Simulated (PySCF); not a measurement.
# Na···H2P: magnetic exchange, part 2 of 2

PySCF 2.14.0. Atoms count from 0. Earlier steps stand in the parts before.

## (7) Magnetic exchange: HF/def2-TZVP in water, other SCF options

What the job is given:

```
{"job": {"kind": "bs", "xc": "HF", "basis": "def2-TZVP", "rks": true, "scf": {"guess": "1e", "max_cycle": 95}, "solvent": "water"}, "charge": 0, "high_spin_multiplicity": 3, "spin_sites": [[[0], 1], [[1, 2, 3], 1]]}
Na    -0.524900     0.486100    -2.211400
P      0.175100     0.486100     0.737000
H      0.879400    -0.486200     0.032700
H     -0.529600    -0.486000     1.441700
```

Level: HF/def2-TZVP high-spin, broken-symmetry and restricted single points, IEF-PCM water.

What it wrote:

```text
high-spin state, multiplicity 3
final grid: 33984 points
cycle   1  E = -430.0125200358  dE =  2.559e+01  |g| = 7.844e+00  |ddm| = 1.630e+01
cycle   2  E = -405.6348467464  dE =  2.438e+01  |g| = 1.381e+01  |ddm| = 1.640e+01
cycle   3  E = -492.9325694554  dE = -8.730e+01  |g| = 7.332e+00  |ddm| = 5.846e+00
cycle   4  E = -461.4365494107  dE =  3.150e+01  |g| = 7.452e+00  |ddm| = 3.340e+00
cycle   5  E = -499.9829070660  dE = -3.855e+01  |g| = 3.787e+00  |ddm| = 3.071e+00
cycle   6  E = -503.2458448533  dE = -3.263e+00  |g| = 9.838e-01  |ddm| = 2.871e+00
cycle   7  E = -503.6264426889  dE = -3.806e-01  |g| = 9.583e-02  |ddm| = 2.217e+00
cycle   8  E = -503.6338852308  dE = -7.443e-03  |g| = 3.551e-02  |ddm| = 4.569e-01
cycle   9  E = -503.6369183641  dE = -3.033e-03  |g| = 1.797e-02  |ddm| = 2.151e-01
cycle  10  E = -503.6390762591  dE = -2.158e-03  |g| = 1.427e-02  |ddm| = 2.073e-01
[... 75 cycles left out ...]
cycle  86  E = -503.6394757920  dE =  1.478e-03  |g| = 6.462e-03  |ddm| = 6.239e-01
cycle  87  E = -503.6391913917  dE =  2.844e-04  |g| = 7.091e-03  |ddm| = 1.304e-01
cycle  88  E = -503.6397693091  dE = -5.779e-04  |g| = 6.353e-03  |ddm| = 3.134e-01
cycle  89  E = -503.6403133145  dE = -5.440e-04  |g| = 6.044e-03  |ddm| = 2.162e-01
cycle  90  E = -503.6402284426  dE =  8.487e-05  |g| = 5.983e-03  |ddm| = 6.687e-02
cycle  91  E = -503.6400407069  dE =  1.877e-04  |g| = 5.694e-03  |ddm| = 2.491e-01
cycle  92  E = -503.6412910784  dE = -1.250e-03  |g| = 7.447e-03  |ddm| = 5.040e-01
cycle  93  E = -503.6416710225  dE = -3.799e-04  |g| = 8.011e-03  |ddm| = 2.824e-01
cycle  94  E = -503.6392114110  dE =  2.460e-03  |g| = 8.313e-03  |ddm| = 9.407e-01
cycle  95  E = -503.6397439157  dE = -5.325e-04  |g| = 6.663e-03  |ddm| = 2.032e-01
SCF not converged, last energy = -503.6397439157

broken-symmetry state, M_S = 0, start: spins of the second site flipped
final grid: 33984 points
cycle   1  E = -503.6348777125  dE = -1.085e-02  |g| = 3.945e-02  |ddm| = 2.349e-01
cycle   2  E = -503.6410587750  dE = -6.181e-03  |g| = 3.188e-02  |ddm| = 2.862e-01
cycle   3  E = -503.6536179963  dE = -1.256e-02  |g| = 4.716e-02  |ddm| = 4.552e-01
cycle   4  E = -503.6365900643  dE =  1.703e-02  |g| = 1.563e-02  |ddm| = 7.054e-01
cycle   5  E = -503.6368869371  dE = -2.969e-04  |g| = 9.094e-03  |ddm| = 8.041e-02
cycle   6  E = -503.6374683426  dE = -5.814e-04  |g| = 8.605e-03  |ddm| = 1.386e-01
cycle   7  E = -503.6378883468  dE = -4.200e-04  |g| = 9.341e-03  |ddm| = 9.709e-02
cycle   8  E = -503.6366353191  dE =  1.253e-03  |g| = 8.041e-03  |ddm| = 3.430e-01
cycle   9  E = -503.6366047375  dE =  3.058e-05  |g| = 7.837e-03  |ddm| = 5.816e-02
cycle  10  E = -503.6360329974  dE =  5.717e-04  |g| = 7.871e-03  |ddm| = 1.933e-01
[... 75 cycles left out ...]
cycle  86  E = -503.6364147082  dE = -7.388e-04  |g| = 7.408e-03  |ddm| = 2.080e-01
cycle  87  E = -503.6377422979  dE = -1.328e-03  |g| = 8.396e-03  |ddm| = 3.958e-01
cycle  88  E = -503.6367050178  dE =  1.037e-03  |g| = 6.817e-03  |ddm| = 3.241e-01
cycle  89  E = -503.6369573051  dE = -2.523e-04  |g| = 7.222e-03  |ddm| = 8.348e-02
cycle  90  E = -503.6351072369  dE =  1.850e-03  |g| = 9.077e-03  |ddm| = 5.417e-01
cycle  91  E = -503.6379568769  dE = -2.850e-03  |g| = 9.140e-03  |ddm| = 8.674e-01
cycle  92  E = -503.6378144298  dE =  1.424e-04  |g| = 8.498e-03  |ddm| = 6.061e-02
cycle  93  E = -503.6363932784  dE =  1.421e-03  |g| = 7.520e-03  |ddm| = 4.751e-01
cycle  94  E = -503.6364323064  dE = -3.903e-05  |g| = 8.695e-03  |ddm| = 1.827e-01
cycle  95  E = -503.6366852592  dE = -2.530e-04  |g| = 8.494e-03  |ddm| = 9.872e-02
SCF not converged, last energy = -503.6366852592

<S^2> high spin = 2.0230, broken symmetry = 1.0382
E(HS) - E(BS) = -671.30 cm-1
J_noodleman = 671.30 cm-1
J_unprojected = 335.65 cm-1
J_yamaguchi = 681.62 cm-1

restricted closed-shell singlet
final grid: 33984 points
cycle   1  E = -429.4231534566  dE =  2.566e+01  |g| = 1.154e+01  |ddm| = 2.331e+01
cycle   2  E = -405.1396316852  dE =  2.428e+01  |g| = 1.963e+01  |ddm| = 2.323e+01
cycle   3  E = -492.8745270394  dE = -8.773e+01  |g| = 1.056e+01  |ddm| = 8.520e+00
cycle   4  E = -461.8268281405  dE =  3.105e+01  |g| = 1.051e+01  |ddm| = 4.718e+00
cycle   5  E = -499.6420824709  dE = -3.782e+01  |g| = 5.500e+00  |ddm| = 4.331e+00
cycle   6  E = -502.7723115182  dE = -3.130e+00  |g| = 2.343e+00  |ddm| = 3.148e+00
cycle   7  E = -503.7650045530  dE = -9.927e-01  |g| = 2.817e-01  |ddm| = 2.560e+00
cycle   8  E = -503.7751030954  dE = -1.010e-02  |g| = 1.071e-01  |ddm| = 2.146e-01
cycle   9  E = -503.7770042153  dE = -1.901e-03  |g| = 2.133e-02  |ddm| = 7.872e-02
cycle  10  E = -503.7771245367  dE = -1.203e-04  |g| = 1.937e-03  |ddm| = 2.594e-02
cycle  11  E = -503.7771287734  dE = -4.237e-06  |g| = 6.014e-04  |ddm| = 6.165e-03
cycle  12  E = -503.7771292674  dE = -4.941e-07  |g| = 1.264e-04  |ddm| = 2.389e-03
cycle  13  E = -503.7771292932  dE = -2.578e-08  |g| = 3.613e-05  |ddm| = 5.506e-04
cycle  14  E = -503.7771292958  dE = -2.592e-09  |g| = 1.075e-05  |ddm| = 1.918e-04
converged SCF energy = -503.7771292958
```

It took 4.8 s on 1 thread of Arm Neoverse V1, shared host; peak memory 0.28 GiB.

Diagnosis: the SCF of the high-spin and the broken-symmetry state did not converge, so J is no result here.

## (8) Magnetic exchange: B3LYP/def2-TZVP, other SCF options

What the job is given:

```
{"job": {"kind": "bs", "xc": "B3LYP", "grid": 1, "basis": "def2-TZVP", "rks": true, "scf": {"diis": false, "max_cycle": 58}}, "charge": 0, "high_spin_multiplicity": 3, "spin_sites": [[[0], 1], [[1, 2, 3], 1]]}
Na    -0.524900     0.486100    -2.211400
P      0.175100     0.486100     0.737000
H      0.879400    -0.486200     0.032700
H     -0.529600    -0.486000     1.441700
```

Level: B3LYP/def2-TZVP high-spin, broken-symmetry and restricted single points, gas phase.

What it wrote:

```text
high-spin state, multiplicity 3
final grid: 17472 points
cycle   1  E = -504.8140489782  dE = -9.028e-02  |g| = 9.357e-02  |ddm| = 1.037e+00
cycle   2  E = -504.8174519885  dE = -3.403e-03  |g| = 4.845e-02  |ddm| = 1.949e-01
cycle   3  E = -504.8178176341  dE = -3.656e-04  |g| = 3.364e-02  |ddm| = 4.848e-02
cycle   4  E = -504.8179495878  dE = -1.320e-04  |g| = 2.512e-02  |ddm| = 3.412e-02
cycle   5  E = -504.8180200887  dE = -7.050e-05  |g| = 1.918e-02  |ddm| = 2.507e-02
cycle   6  E = -504.8180619173  dE = -4.183e-05  |g| = 1.473e-02  |ddm| = 1.997e-02
cycle   7  E = -504.8180869671  dE = -2.505e-05  |g| = 1.141e-02  |ddm| = 1.605e-02
cycle   8  E = -504.8181023807  dE = -1.541e-05  |g| = 8.889e-03  |ddm| = 1.315e-02
cycle   9  E = -504.8181119601  dE = -9.579e-06  |g| = 7.000e-03  |ddm| = 1.095e-02
cycle  10  E = -504.8181180620  dE = -6.102e-06  |g| = 5.574e-03  |ddm| = 9.283e-03
[... 32 cycles left out ...]
cycle  43  E = -504.8181319579  dE = -4.846e-09  |g| = 1.938e-04  |ddm| = 4.649e-04
cycle  44  E = -504.8181319620  dE = -4.149e-09  |g| = 1.794e-04  |ddm| = 4.301e-04
cycle  45  E = -504.8181319656  dE = -3.550e-09  |g| = 1.660e-04  |ddm| = 3.980e-04
cycle  46  E = -504.8181319686  dE = -3.042e-09  |g| = 1.537e-04  |ddm| = 3.683e-04
cycle  47  E = -504.8181319712  dE = -2.603e-09  |g| = 1.423e-04  |ddm| = 3.408e-04
cycle  48  E = -504.8181319735  dE = -2.227e-09  |g| = 1.317e-04  |ddm| = 3.154e-04
cycle  49  E = -504.8181319754  dE = -1.906e-09  |g| = 1.219e-04  |ddm| = 2.919e-04
cycle  50  E = -504.8181319770  dE = -1.641e-09  |g| = 1.129e-04  |ddm| = 2.702e-04
cycle  51  E = -504.8181319784  dE = -1.401e-09  |g| = 1.045e-04  |ddm| = 2.501e-04
cycle  52  E = -504.8181319796  dE = -1.198e-09  |g| = 9.679e-05  |ddm| = 2.315e-04
converged SCF energy = -504.8181319796

broken-symmetry state, M_S = 0, start: spins of the second site flipped
final grid: 17472 points
cycle   1  E = -504.8422644442  dE = -2.621e-02  |g| = 1.726e-01  |ddm| = 1.007e+00
cycle   2  E = -504.6371501044  dE =  2.051e-01  |g| = 4.350e-01  |ddm| = 1.240e+00
cycle   3  E = -504.5769516261  dE =  6.020e-02  |g| = 6.590e-01  |ddm| = 1.616e+00
cycle   4  E = -503.5887394161  dE =  9.882e-01  |g| = 1.034e+00  |ddm| = 2.367e+00
cycle   5  E = -503.7619681172  dE = -1.732e-01  |g| = 1.413e+00  |ddm| = 2.794e+00
cycle   6  E = -501.6517261002  dE =  2.110e+00  |g| = 1.480e+00  |ddm| = 3.288e+00
cycle   7  E = -496.0877307941  dE =  5.564e+00  |g| = 3.184e+00  |ddm| = 3.958e+00
cycle   8  E = -488.5561450427  dE =  7.532e+00  |g| = 3.753e+00  |ddm| = 6.358e+00
cycle   9  E = -440.5938452552  dE =  4.796e+01  |g| = 5.891e+00  |ddm| = 7.654e+00
cycle  10  E = -287.8171253784  dE =  1.528e+02  |g| = 1.693e+01  |ddm| = 9.471e+00
[... 38 cycles left out ...]
cycle  49  E = -389.4028367777  dE = -1.007e+02  |g| = 1.542e+01  |ddm| = 1.209e+01
cycle  50  E = -288.7186038748  dE =  1.007e+02  |g| = 1.692e+01  |ddm| = 1.209e+01
cycle  51  E = -389.4028367777  dE = -1.007e+02  |g| = 1.542e+01  |ddm| = 1.209e+01
cycle  52  E = -288.7186038748  dE =  1.007e+02  |g| = 1.692e+01  |ddm| = 1.209e+01
cycle  53  E = -389.4028367777  dE = -1.007e+02  |g| = 1.542e+01  |ddm| = 1.209e+01
cycle  54  E = -288.7186038748  dE =  1.007e+02  |g| = 1.692e+01  |ddm| = 1.209e+01
cycle  55  E = -389.4028367777  dE = -1.007e+02  |g| = 1.542e+01  |ddm| = 1.209e+01
cycle  56  E = -288.7186038748  dE =  1.007e+02  |g| = 1.692e+01  |ddm| = 1.209e+01
cycle  57  E = -389.4028367777  dE = -1.007e+02  |g| = 1.542e+01  |ddm| = 1.209e+01
cycle  58  E = -288.7186038748  dE =  1.007e+02  |g| = 1.692e+01  |ddm| = 1.209e+01
SCF not converged, last energy = -288.7186038748

<S^2> high spin = 2.0052, broken symmetry = -0.0000
E(HS) - E(BS) = -47428364.22 cm-1
J_noodleman = 47428364.22 cm-1
J_unprojected = 23714182.11 cm-1
J_yamaguchi = 23652949.65 cm-1

restricted closed-shell singlet
final grid: 17472 points
cycle   1  E = -504.4019409503  dE =  4.115e-01  |g| = 8.097e-01  |ddm| = 2.325e+00
cycle   2  E = -504.3867620423  dE =  1.518e-02  |g| = 1.230e+00  |ddm| = 2.862e+00
cycle   3  E = -502.8276362357  dE =  1.559e+00  |g| = 1.783e+00  |ddm| = 3.897e+00
cycle   4  E = -503.3402039786  dE = -5.126e-01  |g| = 2.410e+00  |ddm| = 4.530e+00
cycle   5  E = -501.3452244222  dE =  1.995e+00  |g| = 2.278e+00  |ddm| = 4.982e+00
cycle   6  E = -495.1614745658  dE =  6.184e+00  |g| = 5.310e+00  |ddm| = 5.796e+00
cycle   7  E = -487.8840459093  dE =  7.277e+00  |g| = 5.524e+00  |ddm| = 9.153e+00
cycle   8  E = -440.5003829410  dE =  4.738e+01  |g| = 8.370e+00  |ddm| = 1.090e+01
cycle   9  E = -287.8235184978  dE =  1.527e+02  |g| = 2.394e+01  |ddm| = 1.339e+01
cycle  10  E = -389.5541335130  dE = -1.017e+02  |g| = 2.179e+01  |ddm| = 1.707e+01
[... 38 cycles left out ...]
cycle  49  E = -288.7186038748  dE =  1.007e+02  |g| = 2.393e+01  |ddm| = 1.710e+01
cycle  50  E = -389.4028367777  dE = -1.007e+02  |g| = 2.181e+01  |ddm| = 1.710e+01
cycle  51  E = -288.7186038748  dE =  1.007e+02  |g| = 2.393e+01  |ddm| = 1.710e+01
cycle  52  E = -389.4028367777  dE = -1.007e+02  |g| = 2.181e+01  |ddm| = 1.710e+01
cycle  53  E = -288.7186038748  dE =  1.007e+02  |g| = 2.393e+01  |ddm| = 1.710e+01
cycle  54  E = -389.4028367777  dE = -1.007e+02  |g| = 2.181e+01  |ddm| = 1.710e+01
cycle  55  E = -288.7186038748  dE =  1.007e+02  |g| = 2.393e+01  |ddm| = 1.710e+01
cycle  56  E = -389.4028367777  dE = -1.007e+02  |g| = 2.181e+01  |ddm| = 1.710e+01
cycle  57  E = -288.7186038748  dE =  1.007e+02  |g| = 2.393e+01  |ddm| = 1.710e+01
cycle  58  E = -389.4028367777  dE = -1.007e+02  |g| = 2.181e+01  |ddm| = 1.710e+01
SCF not converged, last energy = -389.4028367777
```

Wall time 12 s (1 thread of Arm Neoverse V1, shared host); peak memory 0.28 GiB.

What is wrong: the input is at fault (no DIIS), so numbers printed on the way are no properties; the log names what stopped the run.

## (9) The levels compared

J for H = −2J S1·S2; the gap is low spin less high spin (projected; unprojected where the broken-symmetry state collapsed; or NEVPT2):

| step | level | geometry | J (cm⁻¹) | gap (kcal/mol) | time |
| --- | --- | --- | --- | --- | --- |
| 2 | CASSCF and SC-NEVPT2/def2-TZVP (2,2) | one | – | -32.0 | 1.5 s |
| 3 | HF/def2-TZVP | one | – | -14.3 | 0.9 s |
| 4 | B3LYP/def2-TZVP | one | – | -36.2 | 2.7 s |
| 5 | CASSCF and SC-NEVPT2/def2-TZVP (4,4) | one | -5271 | -30.1 | 0.4 s |
| 6 | HF/def2-TZVP, other SCF options | one | – | -14.3 | 1.7 s |

CASSCF times leave out a start SCF that an earlier step had already made.

## (10) Results

The summary covers parts 1 to 2.

| quantity | value |
| --- | --- |
| low less high spin (NEVPT2) (step 2, CASSCF and SC-NEVPT2/def2-TZVP (2,2)) | -32.0 kcal/mol |
| diradical index y0 (step 2, CASSCF and SC-NEVPT2/def2-TZVP (2,2)) | 0.15 |
| zero-field D (step 2, CASSCF and SC-NEVPT2/def2-TZVP (2,2)) | -0.059 cm⁻¹ |
| J | -5271 cm⁻¹ (CASSCF and SC-NEVPT2/def2-TZVP (4,4)) |
| runs | 2 failed, 0 ended on unsound input |

With the fragments in reach of a bond, these spin gaps measure that bond, and J is a formal number. In step 2 y0 is under 0.15: in the low-spin state the magnetic electrons pair up in one orbital, so J is a formal number and only the gap is given.
